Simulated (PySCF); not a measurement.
C3H6O2.
Bonds: O1–C2, C2–C3, C3–O4, O4–C5, C2–C5. Hydrogens: H6 on O1; H7 on C2; H8, H9 on C3; H10, H11 on C5.

A linear-response calculation (PySCF, def2-SVPD basis, gas phase, vertical, core orbitals frozen in the response) gave these numbers; the functional is withheld.

Orbital energies (eV): HOMO-3 -10.99, HOMO-2 -8.99, HOMO-1 -8.12, HOMO -7.54, LUMO 0.47, LUMO+1 1.05, LUMO+2 1.18.

```csv
state,E (eV),f,"main configurations (H = HOMO, L = LUMO)"
S1,6.87,0.039,H→L (93%)
S2,7.05,0.0014,H→L+1 (87%)
S3,7.13,0.021,H-1→L (95%)
S4,7.55,0.014,H→L+2 (94%)
S5,7.80,0.0002,H→L+3 (98%)
S6,7.83,0.017,"H-1→L+1 (85%), H-1→L+2 (9%)"
```

Triplets (Tamm–Dancoff): T1 6.64 eV, H→L+1 (67%), H→L (18%); T2 6.71 eV, H→L (79%), H→L+1 (19%); T3 6.85 eV, H-1→L (91%); T4 7.37 eV, H→L+2 (92%).

Vertical ionisation energy by ΔSCF with the same functional: 9.88 eV. Mean static polarisability: 44.1 au.

Question: Name the functional.
A. PBE
B. CAM-B3LYP
C. HF
D. PBE0

Answer: D. PBE0 is a global hybrid with 25% exact exchange. In this run −ε(HOMO) = 7.54 eV differs from the ΔSCF value by -2.34 eV, and S1 differs from the orbital gap of 8.02 eV by -1.14 eV. The ratio −ε(HOMO)/IP is 0.76. Small neutral molecules mostly give 0.7 to 0.83 with PBE0, 0.5 to 0.7 with PBE, 0.85 to 0.93 with CAM-B3LYP; Hartree–Fock can't fall below 1, since the ion's relaxation only lowers the ΔSCF value.

Level of theory: TDDFT PBE0/def2-SVPD, vertical, gas phase, core orbitals frozen in the response in PySCF 2.14.0, density-fitted response routines. The structure is a single PBE0-D3(BJ)/def2-SVP conformer in the gas phase; no vibrational or solvent corrections.

Conformer computed: `[OH:1][CH:2]1[CH2:3][O:4][CH2:5]1`: H–O1–C2–C3 50°.

Cost: the TDDFT PBE0/def2-SVPD run behind this (11 atoms in its input) took 43 s of wall time on one thread (processor not recorded).
